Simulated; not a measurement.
A first try at a composite energy at a relaxed geometry of Cl₂HSi, SMILES Cl[SiH]Cl, using the Python package of the program (0.2.0).

The cells in order, each with its output:

In [1]:
```python
import itertools

import dft
from ase.data import atomic_numbers, covalent_radii
import numpy as np
```

In [2]:
```python
BASIS = "def2-SVP"
XC = "b3lyp"
DISPERSION = "d4"

GEOMETRY = """
Cl   -1.63388    0.16599    0.87695
Si    0.18921   -0.37510    0.19320
Cl    0.24088   -0.28917   -1.82558
H     1.20379    0.49829    0.75543
"""
```

In [3]:
```python
geometry = dft.Crystal.molecule()
for line in GEOMETRY.strip().splitlines():
    symbol, *xyz = line.split()
    geometry = geometry.atom(symbol, [float(v) for v in xyz])
```

In [4]:
```python
base = (
    geometry.calculation()
    .basis(gaussian=BASIS)
    .functional(XC, dispersion=DISPERSION)
    .spin("collinear", total=1)
)
symbols = [site.symbol for site in geometry.cartesian_sites]
start = np.array([site.position_ang for site in geometry.cartesian_sites], dtype=float)
summary = base.relax(force_tolerance=0.01, max_steps=30).report
end = np.array(summary["positions_ang"])
# pairs closer than 1.2 times the sum of covalent radii, before or after
radius = [covalent_radii[atomic_numbers[s]] for s in symbols]
span = lambda where, i, j: np.linalg.norm(where[i] - where[j])
bonded = [(i, j) for i, j in itertools.combinations(range(len(symbols)), 2) if min(span(start, i, j), span(end, i, j)) < 1.2 * (radius[i] + radius[j])]
print("pair        before    after (A)")
for i, j in bonded:
    print(f"{symbols[i]}{i}-{symbols[j]}{j}".ljust(10), f"{span(start, i, j):8.4f} {span(end, i, j):8.4f}")
```
```text
Traceback (most recent call last):
  File "<cell 4>", line 9, in <module>
    summary = base.relax(force_tolerance=0.01, max_steps=30).report
              ^^^^^^^^^^^^^^^^^^^^^^^^^^^^^^^^^^^^^^^^^^^^^^^^^^^^^
AttributeError: 'Calculation' object has no attribute 'report'
```

Why does it end like this?

The fault: the calculation is never run. The cap on steps that the faulty run carried goes too. The change:

```diff
--- before
+++ after
@@
 start = np.array([site.position_ang for site in geometry.cartesian_sites], dtype=float)
-summary = base.relax(force_tolerance=0.01, max_steps=30).report
+summary = base.relax(force_tolerance=0.01).run(threads=1, backend="cpu").report
 end = np.array(summary["positions_ang"])
```

Run as a notebook:

(earlier cells as before)

```python
base = (
    geometry.calculation()
    .basis(gaussian=BASIS)
    .functional(XC, dispersion=DISPERSION)
    .spin("collinear", total=1)
)
symbols = [site.symbol for site in geometry.cartesian_sites]
start = np.array([site.position_ang for site in geometry.cartesian_sites], dtype=float)
summary = base.relax(force_tolerance=0.01).run(threads=1, backend="cpu").report
end = np.array(summary["positions_ang"])
# pairs closer than 1.2 times the sum of covalent radii, before or after
radius = [covalent_radii[atomic_numbers[s]] for s in symbols]
span = lambda where, i, j: np.linalg.norm(where[i] - where[j])
bonded = [(i, j) for i, j in itertools.combinations(range(len(symbols)), 2) if min(span(start, i, j), span(end, i, j)) < 1.2 * (radius[i] + radius[j])]
print("pair        before    after (A)")
for i, j in bonded:
    print(f"{symbols[i]}{i}-{symbols[j]}{j}".ljust(10), f"{span(start, i, j):8.4f} {span(end, i, j):8.4f}")
```

    pair        before    after (A)
    Cl0-Si1      2.0209   2.0776
    Si1-Cl2      2.0213   2.0776
    Si1-H3       1.4520   1.4974

```python
minimum = dft.Crystal.molecule()
for symbol, place in zip(symbols, end):
    minimum = minimum.atom(symbol, place.tolist())
at_minimum = minimum.calculation().spin("collinear", total=1)
# MP2 extrapolated to the basis limit, plus the small-basis difference CCSD(T) - MP2
level = lambda method, basis: at_minimum.basis(gaussian=basis).correlation(method).run(threads=1, backend="cpu").report
small, large, cluster = level("mp2", "cc-pVDZ"), level("mp2", "cc-pVTZ"), level("ccsd_t", "cc-pVDZ")
corr = lambda each: (each["free_energy_ev"] - each["reference_energy_ev"]) / 27.211386246
mp2_limit = (27 * corr(large) - 8 * corr(small)) / 19
pieces = {"HF / cc-pVTZ": large["reference_energy_ev"] / 27.211386246, "MP2 correlation, DZ-TZ limit": mp2_limit, "CCSD(T) - MP2 / cc-pVDZ": corr(cluster) - corr(small)}
for name, value in pieces.items():
    print(f"{name:32s} {value:14.6f} Ha")
print(f"{'sum':32s} {sum(pieces.values()):14.6f} Ha")
print("T1 diagnostic", round(cluster["correlation"]["coupled_cluster"]["t1_diagnostic"], 4))
```

    HF / cc-pVTZ                       -1208.633506 Ha
    MP2 correlation, DZ-TZ limit          -0.524575 Ha
    CCSD(T) - MP2 / cc-pVDZ               -0.043442 Ha
    sum                                -1209.201524 Ha
    T1 diagnostic 0.0128

Notes:
- Total energies depend on the basis set; only differences at equal settings carry meaning.
- The sum leaves out core correlation, relativity, the Hartree-Fock basis error and zero-point energy; a DZ-TZ extrapolation is rough.
- The run takes the species as open-shell (spin multiplicity 2), which needn't be its ground state.
- b3lyp holds the VWN-RPA fit, as in Gaussian; the form of ORCA and Turbomole is b3lyp5.
- Inner cores stay frozen, so this is valence correlation.
- For Al to Cl the sets with a tight d function, cc-pV(X+d)Z, are usual.
- An extrapolation from small basis sets is rough.
- Run time: 17 s on 1 thread of Arm Neoverse V1, on a shared host, peak memory 0.3 GiB.
